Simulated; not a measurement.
Stretching the Cl1–H2 bond in HCl (multiplicity 1 held). Energies count from the point at 1.282 Å.


Restricted levels (R-, RO-) in cc, def2 and unpolarised 6-31G sets keep to the state of the molecule at rest. Unrestricted levels (U-) break spin symmetry where that is lower. Active spaces are followed from rest. Full CI gives the lowest state of the spin. Levels need not reach the same state.

Correlated levels freeze the cores.

Run with an electronic-structure code (Gaussian basis) for Hartree–Fock, density functionals and correlated methods.

```tsv
level	energy at R = 5.128 Å (kcal/mol)
R-MP2/6-31G	___
U-MP2/6-31G	74.50
U-SCS-MP2/6-31G	75.71
R-CCSDT/6-31G	77.38
R-CCSDT(Q)/6-31G	77.66
SC-NEVPT2 on CASSCF(8,5)/6-31G	77.63
FIC-NEVPT4(SD) on CASSCF(8,5)/6-31G	77.31
FIC-MRCISD on CASSCF(8,5)/6-31G	77.11
FCI/6-31G	77.32
```

### Question
Some entries are withheld; supply them.

### Answer

- R-MP2/6-31G, energy at R = 5.128 Å (kcal/mol): 66.93

Doubts at one or more of the structures used: a restricted determinant that unrestricted orbitals would lower (R-MP2/6-31G, R-CCSDT/6-31G, R-CCSDT(Q)/6-31G); a spin-contaminated determinant (U-MP2/6-31G, U-SCS-MP2/6-31G); other coupled-cluster roots lie near (R-CCSDT/6-31G, R-CCSDT(Q)/6-31G); T1 above 0.05 (R-CCSDT/6-31G, R-CCSDT(Q)/6-31G).

The program is a quantum-chemistry and plane-wave code.
